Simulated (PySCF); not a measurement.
Gas-phase reaction: 2 AlH2Cl + C4H8 (1-butene) = 2 Al(CH3)2Cl

Computed with PySCF and rigid-rotor harmonic-oscillator thermochemistry at 1 bar. S°(298 K) at PBE0/def2-TZVP differs from the NASA 1993 table for C4H8 (1-butene) (-15 J/mol/K); whether the harmonic model or the table's entry is off was not settled. † marks an energy on the PBE0/def2-TZVP geometry and frequencies; other levels use their own. MP2 and CCSD(T) freeze the core. 6-31G* has spherical d functions here. All species are closed-shell singlets. B3LYP is the form with VWN-RPA correlation. Methyl groups turn as free rotors in Al(CH3)2Cl. AlH2Cl, Al(CH3)2Cl: computed as isolated molecules; such fragments, hydroxides, amides, oligomers or adducts are transient or little studied in the gas. MP2 isn't extrapolated to the basis-set limit; its ΔH°(298 K) is -246.3 kJ in def2-SVP and -281.8 kJ in def2-TZVPP. CCSD(T) isn't extrapolated to the basis-set limit. The harmonic model lacks anharmonicity and excited electronic states, which grow with temperature; levels with a mode under 35 cm⁻¹ are left out. Internal rotation in C4H8 (1-butene) is treated as a harmonic vibration of one conformer, which makes the entropy rough.

```
level               ΔE electronic, kJ  ΔH°(298 K), kJ  ΔS°(298 K), J/K  ΔG°(1000 K), kJ
------------------  -----------------  --------------  ---------------  ---------------
B3LYP/6-31G*                     -266            -244             -110             -135
B3LYP/def2-TZVP†                 -273            -254             -108             -148
CCSD(T)/def2-SVP†                -243            -224             -108             -118
HF/6-31G*                        -231            -212             -111             -103
M06-2X/def2-TZVP†                -315            -296             -108             -190
MP2/def2-SVP†                    -265            -246             -108             -140
MP2/def2-TZVPP†                  -301            -282             -108             -176
PBE0/def2-TZVP                   -299            -280             -108             -174
ωB97M-V/def2-TZVP†               -295            -276             -108             -170
```
ΔH° is lowest at M06-2X/def2-TZVP† and highest at HF/6-31G*. No reference value is set beside these.
